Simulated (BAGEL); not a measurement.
# C2H6Si (SMILES CC[SiH]): a chain of runs

Aim: a single-point energy (HF/6-31G*), then the energy (NEVPT2(2,2)/6-31G*), then a single-point energy (CASPT2(2,2)/6-31G*) of C2H6Si. 

The results are computed with BAGEL 1.2.2.

2 further runs of the same task are left out: 2 set aside as unsound or not needed.

**1. The system as given**

C2H6Si: 9 atoms, total charge 0, spin state singlet. SMILES: `CC[SiH]`. The C2–H7 distance was set to 2.519 Å, away from the relaxed value. At this shape a bond of the SMILES string is far longer than usual.

Bond lengths: C1–C2 1.523 Å, C2–Si3 1.891 Å, C1–H4 1.094 Å, C1–H5 1.093 Å, C1–H6 1.092 Å, C2–H8 1.111 Å, Si3–H9 1.532 Å. Angles: C1–C2–Si3 121.0°, C1–C2–H8 109.8°, Si3–C2–H8 97.9°, C2–C1–H4 112.0°, C2–C1–H5 111.1°, C2–C1–H6 111.0°, C2–Si3–H9 94.7°, H4–C1–H5 107.1°, H4–C1–H6 108.1°, H5–C1–H6 107.3°.

**2. A single-point energy at HF/6-31G(d) (density fitting with svp-jkfit, spherical functions) (run 1)**

Input file job.json:

```json
{ "bagel": [

{
  "title": "molecule",
  "basis": "6-31gs.json",
  "df_basis": "svp-jkfit",
  "geometry": [
    { "atom": "C", "xyz": [    -2.66356708,     1.67601511,     1.01354705 ] },
    { "atom": "C", "xyz": [    -0.74171561,    -0.32596075,     1.77661846 ] },
    { "atom": "Si", "xyz": [     1.24570935,     0.06162208,     4.72005587 ] },
    { "atom": "H", "xyz": [    -3.82631557,     1.06657843,    -0.58327153 ] },
    { "atom": "H", "xyz": [    -1.72701882,     3.42854712,     0.45078661 ] },
    { "atom": "H", "xyz": [    -3.91985701,     2.13087219,     2.58617713 ] },
    { "atom": "H", "xyz": [     1.98610216,    -1.63423515,    -1.89785195 ] },
    { "atom": "H", "xyz": [    -1.73646745,    -2.09077598,     2.32898540 ] },
    { "atom": "H", "xyz": [    -0.78385651,     1.51538839,     6.18761718 ] }
  ]
},

{
  "title": "hf"
},

{
  "title": "print",
  "file": "orbitals.molden",
  "orbitals": true
}

]}
```

The basis set 6-31G* is read from a file made from the Basis Set Exchange's data (not shown).

On the command line:

```console
$ BAGEL_NUM_THREADS=1 BAGEL job.json > job.out
```

The program printed:

```text
* using 1 threads per process

  ===============================================================
  ===============================================================

  *** Geometry ***

  { "atom" : "C", "xyz" : [     -2.663567,      1.676015,      1.013547 ] },
  { "atom" : "C", "xyz" : [     -0.741716,     -0.325961,      1.776618 ] },
  { "atom" : "Si", "xyz" : [      1.245709,      0.061622,      4.720056 ] },
  { "atom" : "H", "xyz" : [     -3.826316,      1.066578,     -0.583272 ] },
  { "atom" : "H", "xyz" : [     -1.727019,      3.428547,      0.450787 ] },
  { "atom" : "H", "xyz" : [     -3.919857,      2.130872,      2.586177 ] },
  { "atom" : "H", "xyz" : [      1.986102,     -1.634235,     -1.897852 ] },
  { "atom" : "H", "xyz" : [     -1.736467,     -2.090776,      2.328985 ] },
  { "atom" : "H", "xyz" : [     -0.783857,      1.515388,      6.187617 ] },

  Number of auxiliary basis functions:      386

  Since a DF basis is specified, we compute 2- and 3-index integrals:
    o Being stored without compression. Storage requirement is 0.010 GB

  Number of basis functions:       58
  Number of electrons      :       32

    * METHOD: MOLECULE                             0.13

  *** RHF ***

  === Nuclear Repulsion ===
    92.3709965756

      * DIIS with orbital gradients will be used.

  === RHF iteration (6-31gs.json) ===
      0       -367.76084801          0.01665844           0.03
      1       -367.82923653          0.01023014           0.03
      2       -367.85735022          0.00279899           0.03
      3       -367.86063538          0.00083002           0.03
      4       -367.86089706          0.00019267           0.03
      5       -367.86092665          0.00005174           0.03
      6       -367.86092875          0.00001917           0.03
      7       -367.86092912          0.00000885           0.03
      8       -367.86092923          0.00000285           0.03
      9       -367.86092925          0.00000117           0.03
     10       -367.86092925          0.00000061           0.03
     11       -367.86092925          0.00000019           0.03
     12       -367.86092925          0.00000007           0.03
     13       -367.86092925          0.00000003           0.03
     14       -367.86092925          0.00000001           0.03
     15       -367.86092925          0.00000000           0.03
    * SCF iteration converged.

    * Permanent dipole moment:
           (    1.011654,    -0.448787,    -0.623432) a.u.

    * METHOD: HF                                   0.52

    * METHOD: PRINT                                0.01

  ===============================================================
```

Wall time 0.79 s (1 thread of Arm Neoverse V1, shared host); peak memory 0.15 GiB.

**3. A single-point energy at NEVPT2(2,2)/6-31G(d) (density fitting with svp-jkfit, spherical functions) (run 2)**

job.json: that of step 2 with these lines changed.

```diff
@@ -20,3 +20,16 @@
 {
-  "title": "hf"
+  "title": "hf",
+  "charge": 0
+},
+
+{
+  "title": "nevpt2",
+  "nstate": 1,
+  "nact": 2,
+  "nclosed": 15,
+  "charge": 0,
+  "active": [16, 18],
+  "maxiter": 200,
+  "natocc": true,
+  "ncore": 7
 },
```

The basis set 6-31G* is read from a file made from the Basis Set Exchange's data (not shown).

On the command line:

```console
$ BAGEL_NUM_THREADS=1 BAGEL job.json > job.out
```

The program printed:

```text
* using 1 threads per process

  ===============================================================
  ===============================================================

  *** Geometry ***

  { "atom" : "C", "xyz" : [     -2.663567,      1.676015,      1.013547 ] },
  { "atom" : "C", "xyz" : [     -0.741716,     -0.325961,      1.776618 ] },
  { "atom" : "Si", "xyz" : [      1.245709,      0.061622,      4.720056 ] },
[... 5 lines of this table left out ...]
  { "atom" : "H", "xyz" : [     -0.783857,      1.515388,      6.187617 ] },

  Number of auxiliary basis functions:      386

  Since a DF basis is specified, we compute 2- and 3-index integrals:
    o Being stored without compression. Storage requirement is 0.010 GB

[... 18 lines left out ...]
    * SCF iteration converged.
[... 1 line left out ...]
    * Permanent dipole moment:
[... 28 lines left out ...]
    * Second-order optimization converged. *

     guess   0:   closed 1.                   open ..

  === FCI iteration ===

      0  0      -367.84788158     9.10e-02      0.00
      1  0      -367.94284638     2.22e-02      0.00
      2  0 *    -367.94827259     1.65e-16      0.00

     * ci vector, state   0, <S^2> = 0.0000
       2.     0.8740970051
       .2    -0.4857514032

  === DF-NEVPT2 calculation ===

    * 3-index integral transformation done
    * assembly done

      NEVPT2 correlation energy:   -0.3065311189      0.06

          (+0)     -0.2594054145
          (+0)'    -0.0092172998
          (+1)     -0.0093486579
          (+1)'    -0.0000000000
          (+2)     -0.0002028246
          (-1)     -0.0280256165
          (-1)'     0.0000000000
          (-2)     -0.0003313057

      NEVPT2 total energy:       -368.2548037101

    * METHOD: NEVPT2                               1.68

    * METHOD: PRINT                                0.01

  ===============================================================
```

Wall time 2.5 s (1 thread of Arm Neoverse V1, shared host); peak memory 0.15 GiB.

**4. A single-point energy at CASPT2(2,2)/6-31G(d) (density fitting with svp-jkfit, spherical functions) (run 3)**

Input file input.json:

```json
{ "bagel": [

{
  "title": "molecule",
  "basis": "6-31gs.json",
  "df_basis": "svp-jkfit",
  "angstrom": false,
  "geometry": [
    { "atom": "C", "xyz": [ -2.66356708,  1.67601511,  1.01354705 ] },
    { "atom": "C", "xyz": [ -0.74171561, -0.32596075,  1.77661846 ] },
    { "atom": "Si", "xyz": [  1.24570935,  0.06162208,  4.72005587 ] },
    { "atom": "H", "xyz": [ -3.82631557,  1.06657843, -0.58327153 ] },
    { "atom": "H", "xyz": [ -1.72701882,  3.42854712,  0.45078661 ] },
    { "atom": "H", "xyz": [ -3.91985701,  2.13087219,  2.58617713 ] },
    { "atom": "H", "xyz": [  1.98610216, -1.63423515, -1.89785195 ] },
    { "atom": "H", "xyz": [ -1.73646745, -2.09077598,  2.32898540 ] },
    { "atom": "H", "xyz": [ -0.78385651,  1.51538839,  6.18761718 ] }
  ]
},
{
  "title": "hf"
},
{
  "title": "casscf",
  "nstate": 1,
  "nact": 2,
  "nclosed": 15,
  "active": [16, 18],
  "maxiter": 200,
  "natocc": true
},
{
  "title": "print",
  "file": "orbitals.molden",
  "orbitals": true
},
{
  "title": "smith",
  "method": "caspt2",
  "ms": true,
  "xms": true,
  "sssr": true,
  "shift": 0.2,
  "shift_imag": true,
  "ncore": 7
}

]}
```

The basis set 6-31G* is read from a file made from the Basis Set Exchange's data (not shown).

On the command line:

```console
$ BAGEL_NUM_THREADS=1 BAGEL input.json > input.out
```

The program printed:

```text
* using 1 threads per process

  ===============================================================
  ===============================================================

  *** Geometry ***

  { "atom" : "C", "xyz" : [     -2.663567,      1.676015,      1.013547 ] },
  { "atom" : "C", "xyz" : [     -0.741716,     -0.325961,      1.776618 ] },
  { "atom" : "Si", "xyz" : [      1.245709,      0.061622,      4.720056 ] },
[... 5 lines of this table left out ...]
  { "atom" : "H", "xyz" : [     -0.783857,      1.515388,      6.187617 ] },

  Number of auxiliary basis functions:      386

  Since a DF basis is specified, we compute 2- and 3-index integrals:
    o Being stored without compression. Storage requirement is 0.010 GB

[... 18 lines left out ...]
    * SCF iteration converged.
[... 1 line left out ...]
    * Permanent dipole moment:
[... 27 lines left out ...]
    * Second-order optimization converged. *
[... 9 lines left out ...]
     * ci vector, state   0, <S^2> = 0.0000
[... 16 lines left out ...]
    * Zeroth order energy : state  0       -0.4079761413
[... 4 lines left out ...]
       #      aibj      arbs      arbi      airj      risj      airs      arst      rist         Etot      error   time
[... 2 lines left out ...]
       0  -0.25775  -0.00044  -0.03023  -0.01040  -0.00033  -0.00949  -0.00000  -0.00000   -0.3086286  0.0007926   0.03
       1  -0.25777  -0.00044  -0.03026  -0.01043  -0.00033  -0.00958  -0.00000  -0.00000   -0.3088155  0.0000924   0.02
       2  -0.25778  -0.00044  -0.03026  -0.01043  -0.00033  -0.00958  -0.00000  -0.00000   -0.3088183  0.0000120   0.02
       3  -0.25778  -0.00044  -0.03026  -0.01042  -0.00033  -0.00959  -0.00000  -0.00000   -0.3088184  0.0000018   0.02
       4  -0.25778  -0.00044  -0.03026  -0.01042  -0.00033  -0.00959  -0.00000   0.00000   -0.3088184  0.0000002   0.02

      ------------------------------------------------------------------------------------------------------------------

    * CASPT2 energy : state  0     -368.2595878776
        w/o shift correction       -368.2570909839
        reference weight              0.8891411688

    * METHOD: SMITH                                0.19

  ===============================================================
```

It took 2.5 s on 1 thread of Arm Neoverse V1, shared host; peak memory 0.15 GiB.

**5. What came out**

| quantity | value |
| --- | --- |
| run 1, HF/6-31G*: total energy | -367.86093 Eh |
| run 1, HF/6-31G*: dipole moment | 3.23 D |
| run 1, HF/6-31G*: HOMO energy | -8.10 eV |
| run 1, HF/6-31G*: LUMO energy | 0.01 eV |
| run 1, HF/6-31G*: HOMO–LUMO gap | 8.11 eV |
| run 2, NEVPT2(2,2)/6-31G*: total energy | -368.25480 Eh |
| run 3, CASPT2(2,2)/6-31G*: total energy | -368.25959 Eh |

**Reading.** One bond (run 1, HF/6-31G*) is far stretched, which a spin-restricted single reference describes badly; a broken-symmetry solution may lie lower.
